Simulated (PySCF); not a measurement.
# C4H6N2: a tour of settings, part 2 of 2

PySCF 2.14.0. Atoms count from 0.

## 5. Spin-spin couplings: PBE0/6-31G

Job settings and geometry (Å):

```
{"job": {"kind": "j", "xc": "PBE0", "basis": "6-31G"}, "charge": 0, "multiplicity": 1}
C      1.483218     0.114756    -0.075022
C      0.082177     0.471570    -0.446326
N     -0.154214     1.573116    -0.990746
C     -0.963470    -0.591029    -0.105354
C     -1.069863    -0.724668     1.323363
N     -1.137376    -0.809714     2.461335
H      1.805828    -0.766530    -0.628157
H      2.145009     0.944632    -0.303067
H      1.537461    -0.117240     0.988002
H     -1.124726     1.776216    -1.217168
H     -0.659790    -1.554695    -0.524100
H     -1.943055    -0.317099    -0.508788
```

With the program's defaults for keys left out, this is: PBE0/6-31G indirect spin-spin coupling, non-relativistic, gas phase.

The log of the run:

```text
coarse grid: 10192 points
cycle   1  E = -265.0646950709  dE =  8.963e-01  |g| = 5.855e-01  |ddm| = 3.484e+00
cycle   2  E = -264.8013646954  dE =  2.633e-01  |g| = 1.241e+00  |ddm| = 2.178e+00
cycle   3  E = -265.1480550088  dE = -3.467e-01  |g| = 1.384e-01  |ddm| = 1.403e+00
cycle   4  E = -265.1522653859  dE = -4.210e-03  |g| = 5.094e-02  |ddm| = 1.697e-01
cycle   5  E = -265.1526944899  dE = -4.291e-04  |g| = 2.584e-02  |ddm| = 5.993e-02
cycle   6  E = -265.1528504827  dE = -1.560e-04  |g| = 2.892e-03  |ddm| = 3.002e-02
cycle   7  E = -265.1528526212  dE = -2.138e-06  |g| = 7.500e-04  |ddm| = 4.056e-03
final grid: 99048 points
cycle   8  E = -265.1007212371  dE = -1.923e-05  |g| = 5.960e-03  |ddm| = 2.034e-02
cycle   9  E = -265.1007221170  dE = -8.799e-07  |g| = 5.788e-03  |ddm| = 1.378e-02
cycle  10  E = -265.1007308220  dE = -8.705e-06  |g| = 8.982e-04  |ddm| = 6.820e-03
cycle  11  E = -265.1007309804  dE = -1.583e-07  |g| = 3.230e-04  |ddm| = 9.564e-04
cycle  12  E = -265.1007310026  dE = -2.229e-08  |g| = 6.645e-05  |ddm| = 3.212e-04
cycle  13  E = -265.1007310033  dE = -6.117e-10  |g| = 4.552e-05  |ddm| = 1.251e-04
cycle  14  E = -265.1007310037  dE = -4.868e-10  |g| = 6.205e-06  |ddm| = 5.098e-05
converged SCF energy = -265.1007310037

Indirect spin-spin couplings (Hz)
  i      j    bonds     total        FC       PSO       DSO        SD
  0 C    1 C    1     62.624    63.670    -1.287     0.241         -
  0 C    2 N    2     -9.609    -9.896     0.290     0.020    -0.023
  0 C    3 C    2      7.677     7.831    -0.159     0.006         -
  0 C    4 C    3      0.598     0.576    -0.010     0.032         -
  0 C    6 H    1    140.718   138.717     1.207     0.795         -
  0 C    7 H    1    150.841   149.128     0.947     0.766         -
  0 C    8 H    1    142.658   140.724     1.119     0.815         -
  0 C    9 H    3     15.683    16.249     0.098    -0.664         -
  0 C   10 H    3      1.222     1.163     0.020     0.039         -
  0 C   11 H    3      3.158     3.411     0.198    -0.451         -
  1 C    2 N    1     -9.900   -14.920     6.938    -0.085    -1.833
  1 C    3 C    1     38.585    39.051    -0.739     0.273         -
  1 C    4 C    2     -8.053    -8.045    -0.092     0.084         -
  1 C    5 N    3     -1.199    -1.101    -0.031     0.018    -0.085
  1 C    6 H    2     -9.398    -9.326    -0.055    -0.017         -
  1 C    7 H    2     -7.356    -6.991    -0.295    -0.069         -
  1 C    8 H    2     -9.570    -9.505    -0.073     0.009         -
  1 C    9 H    2     -8.710    -5.571    -2.509    -0.630         -
  1 C   10 H    2     -8.413    -8.481     0.021     0.047         -
  1 C   11 H    2     -6.859    -6.639    -0.208    -0.012         -
  2 N    3 C    2      4.010     3.494     0.540     0.019    -0.042
  2 N    4 C    3     -1.653    -1.571    -0.097     0.015    -0.000
  2 N    6 H    3     -3.718    -4.039     0.113     0.169     0.040
  2 N    7 H    3     -2.314    -2.508     0.195    -0.022     0.021
  2 N    8 H    3     -4.039    -4.371     0.121     0.175     0.036
  2 N    9 H    1    -53.604   -53.112    -0.220    -0.352     0.080
  2 N   10 H    3     -1.779    -2.068     0.094     0.179     0.017
  2 N   11 H    3     -0.141    -0.545     0.329     0.011     0.065
  3 C    4 C    1     70.968    72.243    -1.541     0.266         -
  3 C    5 N    2      4.236     3.781     0.462     0.063    -0.070
  3 C    6 H    3      0.969     0.939     0.005     0.024         -
  3 C    7 H    3      5.590     5.823     0.194    -0.427         -
  3 C    8 H    3      1.110     1.071     0.001     0.038         -
  3 C    9 H    3     10.503    10.584    -0.144     0.063         -
  3 C   10 H    1    160.782   158.895     0.900     0.987         -
  3 C   11 H    1    159.966   158.064     0.914     0.988         -
  4 C    5 N    1    -14.878   -10.545     0.825    -0.037    -5.120
  4 C    6 H    4     -1.196    -1.187     0.036    -0.045         -
  4 C    7 H    4     -0.313    -0.184     0.100    -0.229         -
  4 C    8 H    4     -0.657    -0.875    -0.179     0.397         -
  4 C    9 H    4     -2.008    -1.997     0.055    -0.065         -
  4 C   10 H    2    -14.027   -13.974    -0.053    -0.000         -
  4 C   11 H    2    -12.199   -12.123    -0.071    -0.005         -
  5 N   10 H    3     -2.679    -2.789    -0.152     0.194     0.068
  5 N   11 H    3     -2.470    -2.614    -0.131     0.194     0.082
  6 H    7 H    2    -20.297   -18.851     1.038    -2.484         -
  6 H    8 H    2    -24.467   -23.346     1.119    -2.240         -
  6 H    9 H    4     -4.021    -2.517     0.602    -2.106         -
  6 H   10 H    4     -0.196    -0.926    -0.580     1.310         -
  6 H   11 H    4     -0.963    -0.146     0.612    -1.429         -
  7 H    8 H    2    -19.947   -18.499     0.994    -2.442         -
  7 H    9 H    4     -1.738    -0.027     0.558    -2.268         -
  7 H   10 H    4     -0.567     0.331     0.651    -1.549         -
  7 H   11 H    4      1.550     2.590     0.759    -1.798         -
  8 H    9 H    4     -3.217    -1.719     0.595    -2.093         -
  8 H   10 H    4     -1.404    -1.268     0.120    -0.257         -
  8 H   11 H    4     -0.910     0.077     0.694    -1.682         -
  9 H   10 H    4     -3.454    -2.559     0.461    -1.357         -
  9 H   11 H    4     -0.194    -1.141    -0.952     1.900         -
 10 H   11 H    2    -22.527   -21.492     1.043    -2.079         -
```

Wall time 6.6 s (1 thread of Arm Neoverse V1, shared host).

The basis is not made for couplings: without tight functions at the nuclei these values are rough.

Key values: J(C3,H10) 160.4 Hz, J(C0,H6) 144.7 Hz, J(C3,C4) 71.0 Hz (means over like pairs).

## 6. J couplings: LC-wPBE/6-311G**

The job, as its differences from that of step 5:

```diff
@@ -1,2 +1,2 @@
-{"job": {"kind": "j", "xc": "PBE0", "basis": "6-31G"}, "charge": 0, "multiplicity": 1}
+{"job": {"kind": "j", "xc": "LC-wPBE", "basis": "6-311G**"}, "charge": 0, "multiplicity": 1}
 C      1.483218     0.114756    -0.075022
```

Level: LC-wPBE/6-311G** indirect spin-spin coupling, non-relativistic, gas phase.

The log of the run:

```text
coarse grid: 10192 points
cycle   1  E = -265.2747360578  dE =  1.055e+00  |g| = 7.159e-01  |ddm| = 2.825e+00
cycle   2  E = -265.1916856059  dE =  8.305e-02  |g| = 1.036e+00  |ddm| = 1.417e+00
cycle   3  E = -265.4028430288  dE = -2.112e-01  |g| = 6.165e-02  |ddm| = 7.407e-01
cycle   4  E = -265.4036352392  dE = -7.922e-04  |g| = 4.541e-02  |ddm| = 1.129e-01
cycle   5  E = -265.4040668742  dE = -4.316e-04  |g| = 1.403e-02  |ddm| = 4.143e-02
cycle   6  E = -265.4041176813  dE = -5.081e-05  |g| = 3.337e-03  |ddm| = 2.029e-02
cycle   7  E = -265.4041224731  dE = -4.792e-06  |g| = 1.305e-03  |ddm| = 7.359e-03
final grid: 99048 points
cycle   8  E = -265.3881050478  dE = -5.572e-05  |g| = 4.662e-03  |ddm| = 2.542e-02
cycle   9  E = -265.3881076363  dE = -2.588e-06  |g| = 2.879e-03  |ddm| = 5.515e-03
cycle  10  E = -265.3881091421  dE = -1.506e-06  |g| = 7.349e-04  |ddm| = 2.261e-03
cycle  11  E = -265.3881092283  dE = -8.628e-08  |g| = 3.690e-04  |ddm| = 7.595e-04
cycle  12  E = -265.3881092593  dE = -3.094e-08  |g| = 7.352e-05  |ddm| = 2.707e-04
cycle  13  E = -265.3881092605  dE = -1.266e-09  |g| = 3.084e-05  |ddm| = 9.417e-05
cycle  14  E = -265.3881092608  dE = -2.890e-10  |g| = 8.665e-06  |ddm| = 4.242e-05
converged SCF energy = -265.3881092608

Indirect spin-spin couplings (Hz)
  i      j    bonds     total        FC       PSO       DSO        SD
  0 C    1 C    1     44.040    45.213    -1.409     0.237         -
  0 C    2 N    2    -11.339   -11.678     0.337     0.021    -0.020
  0 C    3 C    2      9.552     9.776    -0.228     0.005         -
  0 C    4 C    3      0.333     0.323    -0.024     0.034         -
  0 C    6 H    1    103.616   101.614     1.285     0.716         -
  0 C    7 H    1    114.830   113.201     0.929     0.700         -
  0 C    8 H    1    105.515   103.614     1.164     0.737         -
  0 C    9 H    3     13.445    13.666     0.459    -0.680         -
  0 C   10 H    3      1.159     1.152    -0.028     0.034         -
  0 C   11 H    3      3.533     3.623     0.368    -0.458         -
  1 C    2 N    1     -5.787   -11.078     7.702    -0.070    -2.341
  1 C    3 C    1     26.317    26.898    -0.852     0.272         -
  1 C    4 C    2     -3.475    -3.464    -0.098     0.087         -
  1 C    5 N    3     -0.004     0.126    -0.048     0.020    -0.103
  1 C    6 H    2     -6.853    -6.798    -0.029    -0.027         -
  1 C    7 H    2     -6.067    -5.702    -0.285    -0.079         -
  1 C    8 H    2     -7.051    -6.987    -0.064    -0.000         -
  1 C    9 H    2     -6.467    -3.392    -2.382    -0.693         -
  1 C   10 H    2     -6.027    -6.049    -0.017     0.040         -
  1 C   11 H    2     -5.335    -5.117    -0.194    -0.024         -
  2 N    3 C    2      3.829     3.298     0.562     0.023    -0.054
  2 N    4 C    3     -0.366    -0.274    -0.110     0.017     0.002
  2 N    6 H    3     -1.394    -1.632     0.043     0.174     0.021
  2 N    7 H    3     -2.575    -2.860     0.288    -0.026     0.023
  2 N    8 H    3     -1.974    -2.229     0.047     0.181     0.027
  2 N    9 H    1    -43.285   -42.508    -0.562    -0.269     0.055
  2 N   10 H    3     -0.467    -0.602    -0.063     0.190     0.008
  2 N   11 H    3     -0.237    -0.586     0.252     0.027     0.070
  3 C    4 C    1     57.981    59.242    -1.520     0.260         -
  3 C    5 N    2      1.260     0.849     0.416     0.068    -0.073
  3 C    6 H    3      1.017     1.021    -0.024     0.021         -
  3 C    7 H    3      5.883     5.959     0.356    -0.432         -
  3 C    8 H    3      1.091     1.100    -0.042     0.033         -
  3 C    9 H    3      9.521     9.673    -0.204     0.053         -
  3 C   10 H    1    115.606   113.864     0.828     0.914         -
  3 C   11 H    1    115.425   113.732     0.778     0.915         -
  4 C    5 N    1    -18.784   -11.856    -0.586    -0.011    -6.330
  4 C    6 H    4     -1.115    -1.142     0.072    -0.045         -
  4 C    7 H    4     -0.172    -0.160     0.218    -0.230         -
  4 C    8 H    4     -0.613    -0.712    -0.304     0.403         -
  4 C    9 H    4     -1.596    -1.649     0.120    -0.067         -
  4 C   10 H    2    -12.047   -12.017    -0.021    -0.009         -
  4 C   11 H    2    -10.080   -10.055    -0.012    -0.013         -
  5 N   10 H    3      0.033     0.163    -0.380     0.207     0.042
  5 N   11 H    3      0.095     0.195    -0.363     0.207     0.056
  6 H    7 H    2    -13.457   -13.236     2.411    -2.632         -
  6 H    8 H    2    -17.759   -17.624     2.270    -2.404         -
  6 H    9 H    4     -2.396    -1.938     1.701    -2.159         -
  6 H   10 H    4     -0.637    -0.845    -1.097     1.305         -
  6 H   11 H    4     -0.377    -0.155     1.235    -1.458         -
  7 H    8 H    2    -13.132   -12.910     2.368    -2.591         -
  7 H    9 H    4     -0.235     0.256     1.826    -2.317         -
  7 H   11 H    4      1.805     2.094     1.535    -1.824         -
  8 H    9 H    4     -1.783    -1.327     1.689    -2.145         -
  8 H   10 H    4     -1.208    -1.154     0.230    -0.284         -
  8 H   11 H    4     -0.235     0.034     1.442    -1.712         -
  9 H   10 H    4     -2.172    -1.921     1.155    -1.406         -
  9 H   11 H    4     -0.658    -0.842    -1.708     1.892         -
 10 H   11 H    2    -15.635   -15.493     2.090    -2.232         -
```

It took 27 s on 1 thread of Arm Neoverse V1, shared host.

The basis is not made for couplings: without tight functions at the nuclei these values are rough.

Key values: J(C3,H10) 115.5 Hz, J(C0,H6) 108.0 Hz, J(C3,C4) 58.0 Hz (means over like pairs).

## 7. Side by side: spin-spin couplings

Couplings (Hz), each a mean over the pairs like the one named, with basis size and wall time:

```csv
run,C3–H10,C0–H6,C3–C4,C0–C1,C1–C3,H10–H11,H6–H7,functions,time
PBE0/STO-3G in chloroform,109.3,105.4,40.5,37.7,24.3,-15.5,-15.2,36,3.9 s
KT3/MINI,70.8,68.5,25.2,27.6,11.2,-10.9,-10.8,36,4.7 s
PBE0/6-31G,160.4,144.7,71.0,62.6,38.6,-22.5,-21.6,66,6.6 s
LC-wPBE/6-311G**,115.5,108.0,58.0,44.0,26.3,-15.6,-14.8,144,27 s
```

## 8. What came out

What follows sums up all 2 parts.

```
                                   quantity                                            value
           lowest singlet (B97-2/def2-SVPD)                      5.28 eV (235 nm), f = 0.001
   brightest single state of those computed                      state 2, 6.84 eV, f = 0.022
                             lowest triplet                                          4.55 eV
      surface potential, least and greatest                               -1.67 V and 1.73 V
largest coupling of the table (PBE0/STO-3G)                         1J(C,H) C3–H10, 109.3 Hz
   range of J(C3,H10), mean over like pairs                                 70.8 to 160.4 Hz
              property runs in this session  5, of which 0 failed and 2 gave unsound results
```

**Reading.** Single values in the summary come from the first run of each kind that ended normally (B97-2/def2-SVPD; PBE0/STO-3G), which need not be the best level. A minimal basis gives no usable values, so read them as a test of settings alone. The lowest singlet, at 5.28 eV, is HOMO→LUMO 0.97 and is weak; of the 3 states computed, the strongest absorption comes from state 2 at 6.84 eV. The lowest triplet lies 0.73 eV below the lowest singlet (triplets in Tamm-Dancoff, singlets in full TDDFT). By nearest atom (B97-2/def2-SVPD), the HOMO sits on N2 61 %; H9 10 % and the LUMO on C1 34 %; N2 27 %. In the run at PBE0/STO-3G, the largest coupling of the table is C3–H10 (mean over like pairs), 109.3 Hz, of which the Fermi-contact term gives 108.4 Hz. Couplings across rotatable bonds belong to this one conformer; where others are populated, the observed values are averages. The coupling C3–H10, as a mean over pairs of its kind, runs from 70.8 Hz (KT3/MINI) to 160.4 Hz (PBE0/6-31G). Couplings from bases without tight functions are rough.
